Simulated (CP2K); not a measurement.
# C3H4FNO (SMILES CC1=NC(F)O1) at GFN0-xTB

What is the energy change on altering one bond length of C3H4FNO at GFN0-xTB? 

Program for the calculation: CP2K 2026.2.

1 further run of the same task is left out (it didn't finish).

## 1. The system as given

C3H4FNO: 10 atoms, total charge 0, spin state singlet. As SMILES, `CC1=NC(F)O1`. Geometry: relaxed at GFN2-xTB.

Bond lengths: C1–C2 1.465 Å, C2–N3 1.287 Å, N3–C4 1.453 Å, C4–F5 1.336 Å, C2–O6 1.372 Å, C4–O6 1.432 Å, C1–H7 1.086 Å, C1–H8 1.089 Å, C1–H9 1.089 Å, C4–H10 1.095 Å. Some angles: C1–C2–N3 134.1°, C1–C2–O6 125.2°, N3–C2–O6 100.7°, C2–N3–C4 85.5°, N3–C4–F5 116.4°, N3–C4–O6 90.4°, F5–C4–O6 112.3°, C2–O6–C4 83.3°, C2–C1–H7 109.2°, C2–C1–H8 109.6°.

## 2. Energy and forces at GFN0-xTB

molecule.inp reads:

```
&GLOBAL
   PROJECT_NAME molecule
   RUN_TYPE ENERGY_FORCE
   PRINT_LEVEL MEDIUM
&END GLOBAL
&FORCE_EVAL
   METHOD QS
   &DFT
      &QS
         METHOD XTB
         EPS_DEFAULT 1.0E-10
         &XTB
            GFN_TYPE 0
            CHECK_ATOMIC_CHARGES F
         &END XTB
      &END QS
      &POISSON
         PERIODIC NONE
         POISSON_SOLVER ANALYTIC
      &END POISSON
      &SCF
         SCF_GUESS ATOMIC
         EPS_SCF 1.0E-06
         MAX_SCF 150
         ADDED_MOS 2
         &DIAGONALIZATION
            ALGORITHM STANDARD
         &END DIAGONALIZATION
         &MIXING
            METHOD DIRECT_P_MIXING
            ALPHA 0.4
         &END MIXING
      &END SCF
      &PRINT
         &MOMENTS
            PERIODIC F
            REFERENCE COM
            MAX_MOMENT 1
         &END MOMENTS
         &MO ON
            ENERGIES T
            OCCUPATION_NUMBERS T
            NDIGITS 6
            &EACH
               QS_SCF 0
            &END EACH
            ADD_LAST NUMERIC
         &END MO
         &HIRSHFELD OFF
         &END HIRSHFELD
      &END PRINT
   &END DFT
   &SUBSYS
      &CELL
         ABC 10.6 12.8 9.9
         PERIODIC NONE
      &END CELL
      &COORD
         C     -0.543180    -1.538550     0.159720
         C      0.005720    -0.184160     0.062350
         N      1.132600     0.350030     0.381480
         C      0.589920     1.567440    -0.196690
         F      0.423780     2.598900     0.636080
         O     -0.641870     0.895010    -0.483170
         H      0.194740    -2.191380     0.615750
         H     -0.804910    -1.898650    -0.834130
         H     -1.451920    -1.519460     0.759900
         H      1.095140     1.920810    -1.101280
      &END COORD
      &TOPOLOGY
         &CENTER_COORDINATES
         &END CENTER_COORDINATES
      &END TOPOLOGY
   &END SUBSYS
   &PRINT
      &FORCES ON
      &END FORCES
   &END PRINT
&END FORCE_EVAL
```

Run with:

```
$ OMP_NUM_THREADS=1 cp2k.psmp -i molecule.inp > molecule.out 2>&1
```

Log:

```text
CP2K| version string:                                       CP2K version 2026.2
[...]
 GLOBAL| Method name                                                        CP2K
[...]
 GLOBAL| Run type                                                   ENERGY_FORCE
[...]
                             - Atoms:                                         10
[...]
                             - Spherical basis functions:                     32
[...]
 Number of electrons:                                                         34
[...]
 TB_DIPOLE| Moment [Debye]         -3.35520768      -1.42150947      -2.24427986
 TB_DIPOLE| Derivative [a.u.]       0.00000000       0.00000000       0.00000000
[...]
 ENERGY| Total FORCE_EVAL ( QS ) energy [hartree]            -18.620402549385833
 FORCES| Atomic forces [hartree/bohr]
 FORCES|   Atom     x               y               z               |f|
 FORCES|      1  2.81738504E-03  6.47010166E-03 -2.81730126E-04   7.06252404E-03
 FORCES|      2 -4.52780614E-02  1.52005294E-02 -2.27223772E-02   5.28910707E-02
 FORCES|      3  4.11296925E-02  1.17240510E-02  1.69062479E-02   4.59883268E-02
 FORCES|      4  7.92985065E-03 -2.43872288E-03 -1.60437141E-02   1.80618566E-02
 FORCES|      5  1.57870197E-04 -1.33015204E-03  3.61265054E-03   3.85298214E-03
 FORCES|      6 -3.68583038E-03 -2.22762774E-02  7.03314137E-03   2.36491640E-02
 FORCES|      7 -1.83524101E-04 -2.23631273E-03  3.73403962E-04   2.27468817E-03
 FORCES|      8  5.24156519E-04 -7.71697545E-04  1.52887673E-04   9.45321003E-04
 FORCES|      9  4.32681551E-04 -6.78618691E-04  4.06421123E-04   9.01617869E-04
 FORCES|     10 -3.84422062E-03 -3.66290079E-03  1.05630688E-02   1.18225758E-02
 FORCES| Sum     2.46764414E-16 -2.56305394E-16 -1.49186219E-16
 FORCES| Total atomic force                                       3.85800025E-16
[...]
```

It took 0.26 s on 1 thread of Arm Neoverse V1, shared host.

## 3. The distorted shape at the same level

molecule.inp reads:

```
&force_eval
    method Quickstep
    &dft
        charge 0
        multiplicity 1
        # Quickstep
        &qs
            method XTB
            eps_default 1.0E-10
            &xtb
                gfn_type 0
                check_atomic_charges F
            &end xtb
        &end qs
        &poisson
            periodic NONE
            poisson_solver ANALYTIC
        &end poisson
        # SCF settings
        &scf
            scf_guess ATOMIC
            eps_scf 1.0E-06
            max_scf 150
            added_mos 2
            &diagonalization
                algorithm STANDARD
            &end diagonalization
            &mixing
                method DIRECT_P_MIXING
                alpha 0.4
            &end mixing
        &end scf
        # extra output
        &print
            &moments
                periodic F
                reference COM
                max_moment 1
            &end moments
            &mo ON
                energies T
                occupation_numbers T
                ndigits 6
                &each
                    qs_scf 0
                &end each
                add_last NUMERIC
            &end mo
            &hirshfeld OFF
            &end hirshfeld
        &end print
    &end dft
    # structure
    &subsys
        # box in angstrom
        &cell
            abc [angstrom] 10.6 13.2 10
            periodic NONE
        &end cell
        &coord
            C     -0.485026    -1.899591    -0.131773
            C      0.063874    -0.545201    -0.229143
            N      1.190754    -0.011011     0.089987
            C      0.648074     1.206399    -0.488183
            F      0.423780     2.598900     0.636080
            O     -0.583716     0.533969    -0.774663
            H      0.252894    -2.552421     0.324257
            H     -0.746756    -2.259691    -1.125623
            H     -1.393766    -1.880501     0.468407
            H      1.153294     1.559769    -1.392773
        &end coord
        &topology
            &center_coordinates
            &end center_coordinates
        &end topology
    &end subsys
    &print
        &forces ON
        &end forces
    &end print
&end force_eval

&global
    project_name molecule
    run_type ENERGY_FORCE
    print_level MEDIUM
&end global
```

Run with:

```
$ OMP_NUM_THREADS=1 cp2k.psmp molecule.inp > molecule.out
```

Log:

```text
CP2K| version string:                                       CP2K version 2026.2
[...]
 GLOBAL| Method name                                                        CP2K
[...]
 GLOBAL| Run type                                                   ENERGY_FORCE
[...]
                             - Atoms:                                         10
[...]
                             - Spherical basis functions:                     32
[...]
 Number of electrons:                                                         34
[...]
 TB_DIPOLE| Moment [Debye]         -3.54499773      -5.06662325      -4.08865724
 TB_DIPOLE| Derivative [a.u.]       0.00000000       0.00000000       0.00000000
[...]
 ENERGY| Total FORCE_EVAL ( QS ) energy [hartree]            -18.556734555557323
 FORCES| Atomic forces [hartree/bohr]
 FORCES|   Atom     x               y               z               |f|
 FORCES|      1  5.56492695E-03  8.16077813E-03 -3.29017125E-03   1.04111449E-02
 FORCES|      2 -4.47406257E-02  1.14202332E-02 -2.01983021E-02   5.03995707E-02
 FORCES|      3  3.88547193E-02  3.49555290E-02  2.16440881E-02   5.65689382E-02
 FORCES|      4 -1.30630798E-02 -2.75555502E-02 -5.49819281E-03   3.09868121E-02
 FORCES|      5  6.84333875E-03 -4.11454166E-02 -3.23883138E-02   5.28088957E-02
 FORCES|      6  1.09973500E-02  6.08518861E-03  1.78816044E-02   2.18568754E-02
 FORCES|      7 -2.47287761E-04 -2.07160643E-03  2.03498291E-04   2.09621468E-03
 FORCES|      8  1.52268015E-04 -1.07413613E-03  3.33482901E-04   1.13497349E-03
 FORCES|      9  9.14343732E-04  4.48251139E-04 -6.73577751E-06   1.01833144E-03
 FORCES|     10 -5.27595345E-03  1.07767293E-02  2.13190421E-02   2.44637514E-02
 FORCES| Sum    -3.31332184E-16 -3.64291930E-17 -3.46944695E-18
 FORCES| Total atomic force                                       3.33346875E-16
[...]
```

Run time: 0.26 s. Hardware: 1 thread of Arm Neoverse V1, shared host.

## 4. Summary of results

Level: GFN0-xTB.

| quantity | value |
| --- | --- |
| first shape: total energy | -18.62040 Eh |
| first shape: dipole moment (from atomic charges alone) | 4.28 D |
| first shape: HOMO energy | -11.43 eV |
| first shape: LUMO energy | -7.10 eV |
| first shape: HOMO–LUMO gap | 4.33 eV |
| first shape: dispersion energy | -6.53 kJ/mol |
| first shape: largest force on an atom | 2.720 eV/Å |
| distorted shape: total energy | -18.55673 Eh |
| distorted shape: dipole moment (from atomic charges alone) | 7.41 D |
| distorted shape: HOMO energy | -11.53 eV |
| distorted shape: LUMO energy | -8.57 eV |
| distorted shape: HOMO–LUMO gap | 2.96 eV |
| distorted shape: dispersion energy | -6.30 kJ/mol |
| distorted shape: largest force on an atom | 2.909 eV/Å |
| energy change with the C4–F5 bond stretched from 1.336 to 1.804 Å | 1.732 eV |

**Reading.** With the C4–F5 bond stretched from 1.336 to 1.804 Å the energy rises by 1.73 eV (167 kJ/mol). The first shape isn't relaxed at this level, so the change isn't measured from a minimum. The largest force (first shape) is 2.72 eV/Å: the shape isn't a stationary point for this species at this level. The dipole (first shape) comes from point charges on the atoms alone, without atomic dipoles, so it is partial. The dipole (distorted shape) comes from point charges on the atoms alone, without atomic dipoles, so it is partial.
